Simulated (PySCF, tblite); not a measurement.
# Si₃H₈: changes of charge, part 4 of 4

tblite 0.8.0 and PySCF 2.14.0. Atoms count from 0.

## (33) Single point (Si₃H₈− (doublet)): wB97X-D3(BJ)/def2-SV(P)

Geometry: PBE0-D3(BJ)/ma-def2-SVP, that of another charge or spin state.

Job settings and geometry (Å):

```
{"job": {"kind": "sp", "xc": "wB97X", "basis": "def2-SV(P)", "d3": "d3bj", "grid": 2}, "charge": -1, "multiplicity": 2}
Si     1.804451     0.731277    -0.032927
Si     0.195829    -0.973817    -0.068474
Si    -1.943970    -0.024351     0.070497
H      3.185254     0.184450    -0.205715
H      1.528476     1.703937    -1.134836
H      1.731354     1.457556     1.272245
H      0.417772    -1.903047     1.084703
H      0.317022    -1.759420    -1.337684
H     -2.164183     0.878327    -1.101196
H     -2.053263     0.785369     1.322985
H     -3.008851    -1.073740     0.079245
```

Output:

```text
coarse grid: 9832 points
cycle   1  E = -872.8726108758  dE = -3.867e-01  |g| = 1.152e-01  |ddm| = 3.188e+00
cycle   2  E = -872.8883221400  dE = -1.571e-02  |g| = 3.300e-02  |ddm| = 4.076e-01
cycle   3  E = -872.8895262416  dE = -1.204e-03  |g| = 1.162e-02  |ddm| = 1.347e-01
cycle   4  E = -872.8896789046  dE = -1.527e-04  |g| = 2.170e-03  |ddm| = 4.426e-02
cycle   5  E = -872.8896885009  dE = -9.596e-06  |g| = 6.542e-04  |ddm| = 2.296e-02
final grid: 78760 points
cycle   6  E = -873.0068278841  dE = -5.510e-06  |g| = 4.621e-04  |ddm| = 1.463e-02
cycle   7  E = -873.0068282853  dE = -4.012e-07  |g| = 1.838e-04  |ddm| = 5.532e-03
cycle   8  E = -873.0068284244  dE = -1.391e-07  |g| = 1.167e-04  |ddm| = 3.369e-03
cycle   9  E = -873.0068285130  dE = -8.866e-08  |g| = 8.268e-05  |ddm| = 2.501e-03
cycle  10  E = -873.0068286187  dE = -1.057e-07  |g| = 6.758e-05  |ddm| = 3.356e-03
cycle  11  E = -873.0068287415  dE = -1.228e-07  |g| = 5.460e-05  |ddm| = 4.571e-03
cycle  12  E = -873.0068288471  dE = -1.056e-07  |g| = 4.209e-05  |ddm| = 4.909e-03
cycle  13  E = -873.0068289472  dE = -1.001e-07  |g| = 2.564e-05  |ddm| = 7.168e-03
cycle  14  E = -873.0068289787  dE = -3.154e-08  |g| = 1.523e-05  |ddm| = 4.447e-03
cycle  15  E = -873.0068289857  dE = -6.990e-09  |g| = 8.879e-06  |ddm| = 1.915e-03
converged SCF energy = -873.0068289857
```

It took 7.2 s on 1 thread of Arm Neoverse N1, shared host; peak memory 0.43 GiB.

Energy -873.006829 Eh. This run belongs to a set with a faulty input, which the set's summary names.

## (34) Single point (Si3H8): wB97X-D3(BJ)/def2-SV(P)

Geometry: PBE0-D3(BJ)/ma-def2-SVP, that of another charge or spin state.

Job settings and geometry (Å):

```
{"job": {"kind": "sp", "xc": "wB97X", "basis": "def2-SV(P)", "d3": "d3bj", "grid": 2}, "charge": 0, "multiplicity": 1}
Si     2.260285     0.656578    -0.081091
Si     0.112093    -0.546983    -0.048895
Si    -2.331050    -0.289169     0.087454
H      3.708539     0.147215    -0.182154
H      2.195271     1.660846    -1.211160
H      2.310075     1.515438     1.163856
H      0.356943    -1.538025     1.073406
H      0.241634    -1.399302    -1.297256
H     -2.749953     0.635856    -1.034484
H     -2.629096     0.504149     1.341017
H     -3.460785    -1.333313     0.087115
```

Output:

```text
coarse grid: 9832 points
cycle   1  E = -872.8876100939  dE = -6.044e-01  |g| = 2.223e-01  |ddm| = 2.713e+00
cycle   2  E = -872.9089088654  dE = -2.130e-02  |g| = 6.989e-02  |ddm| = 3.918e-01
cycle   3  E = -872.9111057354  dE = -2.197e-03  |g| = 1.784e-02  |ddm| = 1.429e-01
cycle   4  E = -872.9112987180  dE = -1.930e-04  |g| = 3.372e-03  |ddm| = 4.063e-02
cycle   5  E = -872.9113055377  dE = -6.820e-06  |g| = 8.942e-04  |ddm| = 8.417e-03
final grid: 78760 points
cycle   6  E = -873.0282191375  dE = -5.096e-06  |g| = 5.680e-04  |ddm| = 1.094e-02
cycle   7  E = -873.0282193683  dE = -2.308e-07  |g| = 1.927e-04  |ddm| = 2.149e-03
cycle   8  E = -873.0282193987  dE = -3.039e-08  |g| = 7.530e-05  |ddm| = 7.226e-04
cycle   9  E = -873.0282194032  dE = -4.480e-09  |g| = 1.237e-05  |ddm| = 2.527e-04
converged SCF energy = -873.0282194032
```

Wall time 2.5 s (1 thread of Arm Neoverse N1, shared host); peak memory 0.43 GiB.

Energy -873.028219 Eh. This run belongs to a set with a faulty input, which the set's summary names.

## (35) Single point (Si3H8− (doublet)): wB97X-D3(BJ)/def2-SV(P)

Geometry: PBE0-D3(BJ)/ma-def2-SVP.

Settings changed since step 34:

```diff
@@ -1,2 +1,2 @@
-{"job": {"kind": "sp", "xc": "wB97X", "basis": "def2-SV(P)", "d3": "d3bj", "grid": 2}, "charge": 0, "multiplicity": 1}
+{"job": {"kind": "sp", "xc": "wB97X", "basis": "def2-SV(P)", "d3": "d3bj", "grid": 2}, "charge": -1, "multiplicity": 2}
 Si     2.260285     0.656578    -0.081091
```

Output:

```text
final grid: 78760 points
cycle   1  E = -873.0520270866  dE = -2.035e-02  |g| = 6.497e-02  |ddm| = 4.423e-01
cycle   2  E = -873.0550084622  dE = -2.981e-03  |g| = 2.846e-02  |ddm| = 3.190e-01
cycle   3  E = -873.0556843359  dE = -6.759e-04  |g| = 5.102e-03  |ddm| = 5.578e-02
cycle   4  E = -873.0557489805  dE = -6.464e-05  |g| = 1.547e-03  |ddm| = 3.741e-02
cycle   5  E = -873.0557538108  dE = -4.830e-06  |g| = 3.356e-04  |ddm| = 9.501e-03
cycle   6  E = -873.0557541369  dE = -3.261e-07  |g| = 1.007e-04  |ddm| = 3.589e-03
cycle   7  E = -873.0557541682  dE = -3.133e-08  |g| = 3.560e-05  |ddm| = 9.532e-04
cycle   8  E = -873.0557541720  dE = -3.743e-09  |g| = 1.038e-05  |ddm| = 2.342e-04
converged SCF energy = -873.0557541720
```

Wall time 4.9 s (1 thread of Arm Neoverse N1, shared host); peak memory 0.43 GiB.

Energy -873.055754 Eh. This run belongs to a set with a faulty input, which the set's summary names.

## (36) Changes of charge: wB97X-D3(BJ)/ma-def2-TZVP

This step combines the energies above: geometries from PBE0-D3(BJ)/ma-def2-SVP, zero-point and thermal terms from PBE0-D3(BJ)/ma-def2-SVP.

Job settings and geometry (Å):

```
{"job": {"kind": "rx", "dirs": [1, -1], "geom": {"xc": "PBE0", "basis": "ma-def2-SVP", "d3": "d3bj", "grid": 1}, "hess": 1, "level": {"xc": "wB97X", "basis": "ma-def2-TZVP", "d3": "d3bj", "basis_products": "def2-SV(P)"}}, "charge": 0, "multiplicity": 1}
Si     1.804451     0.731277    -0.032927
Si     0.195829    -0.973817    -0.068474
Si    -1.943970    -0.024351     0.070497
H      3.185254     0.184450    -0.205715
H      1.528476     1.703937    -1.134836
H      1.731354     1.457556     1.272245
H      0.417772    -1.903047     1.084703
H      0.317022    -1.759420    -1.337684
H     -2.164183     0.878327    -1.101196
H     -2.053263     0.785369     1.322985
H     -3.008851    -1.073740     0.079245
```

Output (the driver's rows laid out field by field):

```text
ionisation and electron attachment, wB97X-D3(BJ)/ma-def2-TZVP // PBE0-D3(BJ)/ma-def2-SVP

row 1
  change                  oxidation
  charge                  1
  multiplicity            2
  vertical_ev             18.9144
  vertical_s2             0.76
  formula                 H8Si3
  kept                    yes
  pieces                  1
  point_group             C2
  faults                  imaginary_mode
  adiabatic_electronic_ev 18.1468
  adiabatic_ev            18.0956
  free_energy_ev          18.0795
  s2                      0.756
  bonds_moved             0 1 2.344 2.457; 1 2 2.345 2.455; 0 4 1.495 1.482; 2 9 1.495 1.482
  spin_on                 1 Si 0.442; 0 Si 0.232; 2 Si 0.228
  charge_moved            1 Si 0.195; 0 Si 0.148; 2 Si 0.147
  vertical_back_ev        8.5507
  relaxation_parent_ev    9.5961
  relaxation_ion_ev       0.7676
  reorganisation_ev       10.3637

row 2
  change                  reduction
  charge                  -1
  multiplicity            2
  vertical_ev             -10.5279
  vertical_s2             0.755
  formula                 H8Si3
  kept                    yes
  pieces                  1
  point_group             C2v
  adiabatic_electronic_ev -9.1966
  adiabatic_ev            -9.0774
  free_energy_ev          -9.0587
  s2                      0.763
  bonds_moved             0 1 2.344 2.463; 1 2 2.345 2.46; 0 3 1.495 1.539; 2 10 1.495 1.538
  spin_on                 1 Si 0.354; 0 Si 0.27; 2 Si 0.268
  charge_moved            1 Si -0.193; 0 Si -0.186; 2 Si -0.184
  vertical_back_ev        0.7493
  relaxation_parent_ev    9.9459
  relaxation_ion_ev       1.3313
  reorganisation_ev       11.2772
```

Wall time 37 s (1 thread of Arm Neoverse N1, shared host); peak memory 0.43 GiB.

Diagnosis: the input is at fault (the products take a smaller basis than the parent), so its values are no properties of the molecule.

## (37) What came out

This closing draws on all 4 parts.

| quantity | value |
| --- | --- |
| strongest single infrared mode (GFN2-xTB) | 623 cm⁻¹, 828 km/mol |
| zero-point energy (GFN2-xTB) | 39.6 kcal/mol |
| rotational constants (main isotopes) | 8.87, 2.03, 1.76 GHz |
| surface potential, least and greatest | 0.04 V and 1.04 V |
| ionisation energy (wB97X-D3(BJ)/ma-def2-TZVP) | vertical 10.06 eV, adiabatic 9.23 eV |
| electron affinity (wB97X-D3(BJ)/ma-def2-TZVP) | vertical -0.89 eV, adiabatic -0.29 eV (unbound: the value hangs on the basis) |
| runs | 0 failed, 1 ended on unsound input |

What this shows: All 27 modes are real, so the xTB geometry is a minimum. The strongest single mode, at 623 cm⁻¹, moves mainly H6 and H7. GFN2-xTB is a fitted tight-binding method: band positions and strengths are rough. Its intensities can rank the bands wrongly. Over 6 steps the energy fell by 0.138 eV; of the close pairs, Si1–Si2 changed most, 2.314 to 2.345 Å (PBE0/ma-def2-SVP). At wB97X-D3(BJ)/ma-def2-TZVP, relaxation with the zero-point term after oxidation moves the energy taken up from 10.06 eV (vertical) to 9.23 eV (adiabatic, with zero-point energy). At wB97X-D3(BJ)/ma-def2-TZVP, relaxation with the zero-point term after reduction moves the energy given off from -0.89 eV (vertical) to -0.29 eV (adiabatic, with zero-point energy). The driver flags rows whose values are rough: an imaginary mode (oxidation).
